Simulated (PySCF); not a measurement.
# One shape, several levels: C4H10S (diethyl sulfide)

Wanted: a comparison of 5 runs (HF/3-21G, HF/def2-SVP, BP86/STO-3G, PBE0/cc-pVDZ, MP2/6-311+G**) of C4H10S (diethyl sulfide). The job is set up through a Python script.

Program for the calculation: PySCF 2.14.0.

### 1 Starting point

The species is C4H10S (15 atoms), meant as a singlet with charge 0. As SMILES, `CCSCC`. The shape is that of a PBE0-D4/def2-TZVP optimisation. This is one conformer, not always the lowest.

Bond lengths: C1–C2 1.515 Å, C2–S3 1.806 Å, S3–C4 1.806 Å, C4–C5 1.515 Å, C1–H6 1.092 Å, C1–H7 1.094 Å, C1–H8 1.092 Å, C2–H9 1.093 Å, C2–H10 1.093 Å, C4–H11 1.093 Å, C4–H12 1.093 Å, C5–H13 1.092 Å, C5–H14 1.092 Å, C5–H15 1.094 Å. Some angles: C1–C2–S3 114.8°, C2–S3–C4 102.2°, S3–C4–C5 114.8°, C1–C2–H9 110.6°, C1–C2–H10 111.2°, S3–C2–H9 103.6°, S3–C2–H10 109.5°, C2–C1–H6 110.9°, C2–C1–H7 110.4°, C2–C1–H8 111.6°.

### 2 Energy and gradient at HF/3-21G (run 1)

Contents of geometry.xyz:

```xyz
15
C4H10S
C     -1.973500     0.077200    -0.225200
C     -0.909300    -0.781100    -0.878900
S      0.234800    -1.576900     0.269900
C      1.046600    -0.160100     1.041900
C      1.852100     0.706000     0.094600
H     -2.543000    -0.499300     0.506200
H     -2.666800     0.464900    -0.977100
H     -1.537200     0.936200     0.289400
H     -1.365700    -1.620400    -1.409900
H     -0.344200    -0.212900    -1.622000
H      0.307100     0.431800     1.587200
H      1.697200    -0.614700     1.793500
H      2.597900     0.111800    -0.436800
H      1.214400     1.189000    -0.649100
H      2.367900     1.497700     0.645600
```

Contents of input.py:

```python
import pyscf.grad
from pyscf import gto

mol = gto.Mole()
mol.atom = 'geometry.xyz'
mol.max_memory = 1860
mol.spin = 0
mol.verbose = 4
mol.basis = '3-21g'
mol.build()

calc0 = mol.RHF()
calc0.conv_tol = 1e-10
calc0.kernel()
if not calc0.converged:
    calc0 = calc0.newton().run(calc0.mo_coeff, calc0.mo_occ)

energy = calc0.e_tot
print(f'total energy: {energy:.8f} hartree')
grad = calc0.Gradients().kernel()
calc0.analyze()
```

Run with:

```sh
$ OMP_NUM_THREADS=1 python input.py
```

Log:

```text
PySCF version 2.14.0

[... 85 lines left out ...]
Two-electron Coulomb Energy =          491.470793852574047
[... 11 lines left out ...]
MO #9   energy= -6.56004896565964  occ= 2
[... 9 lines left out ...]
MO #19  energy= -0.551080566723058 occ= 2
[... 9 lines left out ...]
MO #29  energy= 0.29374271544392   occ= 0
[... 9 lines left out ...]
MO #39  energy= 0.444393766434546  occ= 0
[... 9 lines left out ...]
MO #49  energy= 1.02635926502192   occ= 0
[... 9 lines left out ...]
MO #59  energy= 1.35325338025388   occ= 0
[... 9 lines left out ...]
MO #69  energy= 2.33959544078992   occ= 0
[... 87 lines left out ...]
Dipole moment(X, Y, Z, Debye): -0.30165,  2.00815, -0.34208
```

Run time: 4.2 s. Hardware: 1 thread of Intel Xeon at 2.70GHz, shared host; peak memory 0.14 GiB.

### 3 Energy and gradient at HF/def2-SVP (run 2)

Contents of input.py:

```python
import pyscf.grad
from pyscf import gto, scf

molecule = gto.M(
    atom='''
C       -1.973500       0.077200      -0.225200
C       -0.909300      -0.781100      -0.878900
S        0.234800      -1.576900       0.269900
C        1.046600      -0.160100       1.041900
C        1.852100       0.706000       0.094600
H       -2.543000      -0.499300       0.506200
H       -2.666800       0.464900      -0.977100
H       -1.537200       0.936200       0.289400
H       -1.365700      -1.620400      -1.409900
H       -0.344200      -0.212900      -1.622000
H        0.307100       0.431800       1.587200
H        1.697200      -0.614700       1.793500
H        2.597900       0.111800      -0.436800
H        1.214400       1.189000      -0.649100
H        2.367900       1.497700       0.645600
''',
    basis='def2-svp',
    spin=0,
    max_memory=1860,
    verbose=4,
)

mf = scf.RHF(molecule)
mf.conv_tol = 1e-10
mf.kernel()
if not mf.converged:
    mf = mf.newton().run(mf.mo_coeff, mf.mo_occ)

etot = mf.e_tot
print('E(%s) = %.9f' % ('HF', etot))
grad = mf.Gradients().kernel()
dip = mf.dip_moment()
pop, q = mf.mulliken_pop()
```

Run with:

```sh
$ OMP_NUM_THREADS=1 python input.py
```

Log:

```text
PySCF version 2.14.0

[... 69 lines left out ...]
converged SCF energy = -554.582744786801
[... 12 lines left out ...]
Dipole moment(X, Y, Z, Debye): -0.25442,  1.69359, -0.28854
[... 140 lines left out ...]
charge of   14H =      0.03546
```

Wall time 20 s (1 thread of Intel Xeon at 2.70GHz, shared host); peak memory 0.34 GiB.

### 4 Energy and gradient at BP86/STO-3G (run 3)

Contents of job.py:

```python
import pyscf.grad
from pyscf import gto, dft

mol = gto.M(
    atom='''
C     -1.973500     0.077200    -0.225200
C     -0.909300    -0.781100    -0.878900
S      0.234800    -1.576900     0.269900
C      1.046600    -0.160100     1.041900
C      1.852100     0.706000     0.094600
H     -2.543000    -0.499300     0.506200
H     -2.666800     0.464900    -0.977100
H     -1.537200     0.936200     0.289400
H     -1.365700    -1.620400    -1.409900
H     -0.344200    -0.212900    -1.622000
H      0.307100     0.431800     1.587200
H      1.697200    -0.614700     1.793500
H      2.597900     0.111800    -0.436800
H      1.214400     1.189000    -0.649100
H      2.367900     1.497700     0.645600
''',
    verbose=4,
    spin=0,
    max_memory=1860,
    basis='sto-3g',
)

ks = dft.RKS(mol)
ks.xc = 'bp86'
ks.conv_tol = 1e-10
ks.grids.level = 5
ks.kernel()
if not ks.converged:
    ks = ks.newton().run(ks.mo_coeff, ks.mo_occ)

energy = ks.e_tot
print(f'total energy: {energy:.8f} hartree')
grad = ks.Gradients().kernel()
dip = ks.dip_moment()
pop, q = ks.mulliken_pop()
```

Run with:

```sh
$ OMP_NUM_THREADS=1 python job.py
```

Log:

```text
PySCF version 2.14.0

[... 80 lines left out ...]
converged SCF energy = -550.369375296014
total energy: -550.36937530 hartree
[... 12 lines left out ...]
Dipole moment(X, Y, Z, Debye): -0.12588,  0.83792, -0.14276
[... 55 lines left out ...]
charge of   14H =      0.08049
```

It took 23 s on 1 thread of Intel Xeon at 2.70GHz, shared host; peak memory 0.44 GiB.

Run 4 isn't shown in full; the table further down has it.

### 5 Energy and forces at MP2/6-311+G(d,p) (run 5)

Contents of input.py:

```python
from pyscf import gto, scf, mp

mol = gto.Mole()
mol.atom = '''
C   -1.973500   0.077200  -0.225200
C   -0.909300  -0.781100  -0.878900
S    0.234800  -1.576900   0.269900
C    1.046600  -0.160100   1.041900
C    1.852100   0.706000   0.094600
H   -2.543000  -0.499300   0.506200
H   -2.666800   0.464900  -0.977100
H   -1.537200   0.936200   0.289400
H   -1.365700  -1.620400  -1.409900
H   -0.344200  -0.212900  -1.622000
H    0.307100   0.431800   1.587200
H    1.697200  -0.614700   1.793500
H    2.597900   0.111800  -0.436800
H    1.214400   1.189000  -0.649100
H    2.367900   1.497700   0.645600
'''
mol.charge = 0
mol.max_memory = 1860
mol.verbose = 3
mol.basis = '6-311+g**'
mol.build()

mf = scf.RHF(mol)
mf.conv_tol = 1e-10
mf.kernel()
if not mf.converged:
    mf = mf.newton().run(mf.mo_coeff, mf.mo_occ)

pt = mp.MP2(mf, frozen=9).run()
energy = pt.e_tot
print('E(%s) = %.9f' % ('MP2', energy))
grad = pt.nuc_grad_method().kernel()
mf.analyze()
```

Run with:

```sh
$ OMP_NUM_THREADS=1 python input.py
```

Log:

```text
converged SCF energy = -554.869682254295
[... 21 lines left out ...]
MO #10  energy= -1.09233588084548  occ= 2
[... 20 lines left out ...]
MO #31  energy= 0.113649958527206  occ= 0
[... 20 lines left out ...]
MO #52  energy= 0.322666985234324  occ= 0
[... 20 lines left out ...]
MO #73  energy= 0.813685688262279  occ= 0
[... 20 lines left out ...]
MO #94  energy= 1.28370327393033   occ= 0
[... 20 lines left out ...]
MO #115 energy= 1.93388651743185   occ= 0
[... 20 lines left out ...]
MO #136 energy= 2.65403862697955   occ= 0
[... 20 lines left out ...]
MO #157 energy= 3.22357225739238   occ= 0
[... 20 lines left out ...]
MO #178 energy= 192.458611473906   occ= 0
[... 16 lines left out ...]
Dipole moment(X, Y, Z, Debye): -0.27744,  1.84682, -0.31462
```

It took 2.8 min on 1 thread of Intel Xeon at 2.70GHz, shared host; peak memory 1.9 GiB.

### 6 Overview of the runs

| run | level | integration grid | frozen core orbitals | energy (Eh) | dipole moment (D) of the reference | HOMO energy (eV) | LUMO energy (eV) | wall time |
| --- | --- | --- | --- | --- | --- | --- | --- | --- |
| 1 | HF/3-21G | – | – | -551.983560 | 2.06 | -9.09 | 6.14 | 4.2 s |
| 2 | HF/def2-SVP | – | – | -554.582745 | 1.74 | -9.01 | 4.50 | 20 s |
| 3 | BP86/STO-3G | 5 | – | -550.369375 | 0.86 | -1.62 | 5.68 | 23 s |
| 4 | PBE0/cc-pVDZ | 5 | – | -556.307764 | 1.64 | -6.10 | 1.61 | 83 s |
| 5 | MP2/6-311+G** | – | 9 | -555.625555 | 1.89 | -9.05 | 1.84 | 2.8 min |

### 7 Outcome

```
                                          quantity          value
                               run 5: total energy  -555.62556 Eh
       run 5: dipole moment (Hartree–Fock density)         1.89 D
        run 5: HOMO energy (Hartree–Fock orbitals)       -9.05 eV
        run 5: LUMO energy (Hartree–Fock orbitals)        1.84 eV
      run 5: HOMO–LUMO gap (Hartree–Fock orbitals)       10.89 eV
run 5: correlation energy (9 core orbitals frozen)     -755.9 mEh
                   run 5: largest force on an atom     0.268 eV/Å
```

**Reading.** Over runs 1, 2, 3, 4 the dipole moment (its size) runs from 0.86 D (BP86/STO-3G) to 2.06 D (HF/3-21G). The two ends differ in method and basis. Over runs 1, 2, 3, 4 the HOMO–LUMO gap runs from 7.31 eV (BP86/STO-3G) to 15.23 eV (HF/3-21G). Totals of different functionals can't be ranked against each other. In run 3 the basis is minimal, so the values are rough. All runs together took 5 min, the longest 2.8 min.
